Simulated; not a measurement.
Input:

Input:
```yaml
crystal:
  periodic: [false, false, false]
  atoms:
    - {symbol: O, position_ang: [0.48055385, 1.23179566, 0.07123776]}
    - {symbol: C, position_ang: [0.08562762, 0.07027235, -0.02389028]}
    - {symbol: N, position_ang: [1.00626554, -0.92842649, 0.11309204]}
    - {symbol: C, position_ang: [-1.36042777, -0.31419675, -0.10205132]}
    - {symbol: H, position_ang: [-1.96283413, 0.55313497, -0.36202520]}
    - {symbol: H, position_ang: [-1.50169577, -1.10859351, -0.83655991]}
    - {symbol: H, position_ang: [-1.68137161, -0.70252237, 0.86657569]}
    - {symbol: H, position_ang: [1.90641279, -0.63385265, -0.27388722]}
basis:
  gaussian:
    orbitals: def2-TZVPD
hamiltonian:
  xc: {name: B97M-V}
magnetization: {spin_polarized: true, initial_magnetization: 1}
output: {forces: true}
```

Which total energy does the run end on?

-208.58947 Eh (B97M-V/def2-TZVPD). The basis has 187 functions.
